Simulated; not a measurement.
How far each method lies from UCCSDT(Q) for H₂Ge–OH, doublet

Geometry: a point of a stretch scan, not a stationary point.

```xyz
5

Ge   -0.0546   -0.0347    0.6168
O     0.1641    0.1990   -2.7390
H     0.7320   -1.2930    1.0885
H     0.6000    1.2724    1.1188
H    -0.0036   -0.6379   -3.1785
```

Basis cc-pVDZ. Correlated methods freeze the noble-gas cores and the filled d shells of p-block atoms, which leaves 13 electrons in 41 orbitals. R marks a restricted (for open shells ROHF) determinant, U an unrestricted one. No spin–orbit coupling is included, and no scalar relativity.

Full CI isn't at hand for all of this; UCCSDT(Q) serves as the reference, and is uncertain by about the last step of the cluster series.

Unrestricted rows (U) aren't spin-pure: their determinants' ⟨S²⟩ exceeds S(S+1) by up to 0.47, so they mix in states of higher spin.

* UHF ⟨S²⟩: 1.220
* T1 diagnostic (RCCSD): 0.0169
* largest doubles amplitude (RCCSD): 0.101
* T1 diagnostic (UCCSD): 0.0713

Problem. From what is known of these methods and the diagnostics, rank them by the size of their error in total energy against UCCSDT(Q) in cc-pVDZ, smallest first (an estimate: the text doesn't fix the numbers).
A. UCCSD(T)
B. UCCSDT
C. UMP2
D. UCCSD
E. UHF

Solution. B (0.42 mEh), A (1.76 mEh), D (5.78 mEh), C (48.85 mEh), E (273.84 mEh).

All errors are against UCCSDT(Q) in cc-pVDZ. Within each family the higher level lies nearer, as is usual though not guaranteed.

Cost: 18 timed runs behind this (inputs of 5 atoms) needed 4.5 s to 5.1 min of wall time each (median 8.8 s), on one thread of Arm Neoverse V1. Among them: CCSD(T)/cc-pVDZ (2 runs), 28 to 47 s each; CCSDT(Q)/cc-pVDZ (2 runs), 4.9 to 5.1 min each. Launch command: `dft run in.yaml --threads 1 --pin off --events-out ev --progress --plain --max-ram 2393MiB`. This isn't a like-for-like benchmark. The hosts were shared with other jobs. The program was a development build.
